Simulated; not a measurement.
Input:
A basis named .json is the Basis Set Exchange file of that set.

Input:
```yaml
crystal:
  periodic: [false, false, false]
  atoms:
    - {symbol: C, position_ang: [0.00730251, 0.72966621, -0.37549954]}
    - {symbol: O, position_ang: [-0.00620752, 0.00386987, 0.85399563]}
    - {symbol: C, position_ang: [-0.00189134, -0.73303962, -0.36893813]}
    - {symbol: H, position_ang: [0.93061888, 1.25872279, -0.59031757]}
    - {symbol: H, position_ang: [-0.90609301, 1.27020733, -0.60372030]}
    - {symbol: H, position_ang: [-0.92202229, -1.26408205, -0.59235198]}
    - {symbol: H, position_ang: [0.91468960, -1.27556659, -0.57894924]}
basis:
  gaussian:
    orbitals: aug-cc-pVQZ
    fitting: {mean_field: def2-universal-jkfit, correlation: aug-cc-pVQZ-RIFIT.json}
magnetization: {spin_polarized: true, initial_magnetization: 2}
correlation: {method: mp2, electrons: outside_noble_gas}
```

**Question.** Predict the final energy.

**Answer.** -153.26587 Eh (RI-MP2/aug-cc-pVQZ). The basis has 424 functions.

This state (charge 0, triplet) is run at the relaxed geometry of the species with charge 0 and multiplicity 1, and is a spin state other than that species' own.
